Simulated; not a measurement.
## Loss of CH4: C4H7 → C3H3 + CH4

Species: C4H7 (cyclobutyl radical) `[CH]1CCC1`, doublet; C3H3 (propargyl radical) `[CH]=C=C`, doublet; CH4 (methane) `C`, singlet. 

Shapes, held fixed at every level: PBE0-D4/def2-TZVP. Programs: an electronic-structure code. The zero-point and thermal change to 298 K, harmonic and unscaled (PBE0-D4/def2-TZVP), is -17.0 kJ/mol.

```tsv
level	kind	ΔH(298 K) (kJ/mol)	core time (sum over the molecules)
PBE-D4/def2-TZVPP	GGA	+64.1	13 s
r2SCAN-D4/def2-TZVPP	meta-GGA	+55.1	26 s
BHLYP-D4/def2-TZVPP	global hybrid	+52.3	18 s
PBE0-D4/def2-TZVPP	global hybrid	+83.7	16 s
r2SCAN0-D4/def2-TZVPP	global hybrid	+72.6	27 s
wB97M-V/def2-TZVPP	range-separated hybrid	+61.1	48 s
B2PLYP/def2-TZVPP	double hybrid	+34.6	25 s
```

B2PLYP/def2-TZVPP gives ΔH(298 K) = +34.6 kJ/mol; the levels span +34.6 to +83.7. The median of the levels is +61.1. No measured value is set beside it here. Spin contamination: C3H3 (⟨S²⟩ up to 0.96). Open shells run unrestricted unless RO is named. Core time is wall time times threads, on shared x86 and Arm servers, and rough.

Cost: 24 timed runs behind this (inputs of 5 to 11 atoms) took 0.25 s to 2.1 min of wall time each (median 1.7 s), on 2 to 4 threads of Arm Neoverse V1 or Arm Neoverse V2 (where recorded). Some hosts were shared, so the times are rough. The program was a development build.
